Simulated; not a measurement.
Two isomers of C3H9NO: A = `CCOCN`, B = `CC(N)CO`.

Isolated molecules relaxed with PBE0-D4/def2-TZVP; ΔE leaves out vibrations. CCSD(T)/CBS is the MP2 limit (def2-TZVPP, def2-QZVPP) plus CCSD(T) − MP2 in def2-TZVPP, frozen cores. DFT in def2-TZVPP. B3LYP here is the variant with VWN-RPA as its local correlation; programs differ in this. Each species was taken in one conformer, which may not be the lowest.

(1) Which is lower in electronic energy at CCSD(T)/CBS, and by how much? (Best estimate.)

(2) Give E(B) − E(A) in kJ/mol with CCSD/def2-TZVPP, PBE-D4, B2PLYP, ωB97M-V, PBE0-D4, B3LYP, CCSD(T)/def2-TZVPP. (Best estimate.)

Largest T1 diagnostic: 0.010.

Results:

(1) The program gave: B, by 28.8 kJ/mol.

(2) The calculation gave: CCSD/def2-TZVPP -25.7, PBE-D4 -22.8, B2PLYP -19.3, ωB97M-V -25.8, PBE0-D4 -24.9, B3LYP -13.2, CCSD(T)/def2-TZVPP -27.4. None reverses the order clearly.

In def2-TZVPP, CCSD(T) changes the Hartree–Fock value by −18.9 kJ/mol (the triples alone add −1.7 kJ/mol) and MP2 changes it by −23.1 kJ/mol. The D4 term adds −6.0 kJ/mol with B3LYP and −3.0 kJ/mol with PBE0; it sums over pairs of atoms, weighted by their polarisabilities, and B3LYP, whose exchange is more repulsive, gets the larger term.

Wall times of runs on species here (14 atoms): PBE-D4/def2-TZVPP single point (2 runs), 3 to 3.5 s each; B97M-V/def2-TZVPP single point, 12 s; MP2/def2-QZVPP single point (2 runs), 33 to 38 s each; CCSD(T)/def2-TZVPP single point (2 runs), 5 to 5.1 min each. They ran on 4 threads of Arm Neoverse V1 or Arm Neoverse V2. The hosts were shared, and the program was a development build.
